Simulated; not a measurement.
Breaking the Al1–Cl2 bond in AlCl (multiplicity 1 held). Energies count from the point at 2.160 Å.


Unrestricted levels (U-) break spin symmetry where that is lower. Active spaces are followed from rest. Curves can end on different states.

Cores are frozen in the correlated methods.

Programs: an electronic-structure code (Gaussian orbitals).

What energy at R = 8.641 Å does FIC-MRCISD on CASSCF(10,8)/cc-pV(D+d)Z give?

109.8 kcal/mol

Predict the energy at R = 8.641 Å from FIC-MRCISD+Q on CASSCF(10,8)/cc-pV(D+d)Z.

109.3 kcal/mol

Estimate the energy at R = 8.641 Å that U-HF/cc-pV(D+d)Z returns for this input.

90.1 kcal/mol

Doubts at one or more of the structures used: a spin-contaminated determinant (U-HF/cc-pV(D+d)Z).

The program is an electronic-structure code.
